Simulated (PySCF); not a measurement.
Gas-phase reaction: 5 SiH₃ + 2 C₅H₆ (cyclopentadiene) = 3 (CH₃)₃Si + Si₂C

Energies from PySCF, thermal terms from the rigid-rotor harmonic-oscillator model, ideal gas at 1 bar. † marks an energy on the PBE0/def2-TZVP geometry and frequencies. Open shells (unrestricted): SiH₃ (multiplicity 2), (CH₃)₃Si (multiplicity 2); the rest are closed-shell singlets. (CH₃)₃Si: computed as isolated molecules; such fragments, hydroxides, amides, oligomers or adducts are transient or little studied in the gas.

ωB97M-V/def2-TZVP† gives ΔH°(298 K) = -623 kJ.

Task: What do PBE0/def2-QZVP†, HF/def2-TZVP†, BLYP/def2-TZVP† give?

Result: PBE0/def2-QZVP†: -588 kJ; HF/def2-TZVP†: -395 kJ; BLYP/def2-TZVP†: -530 kJ. For scale, ΔH°(298 K) is -623 kJ at this level, -580 kJ at ωB97X-V/def2-TZVP†, and runs from -639 to 107 kJ over the 19 levels computed.
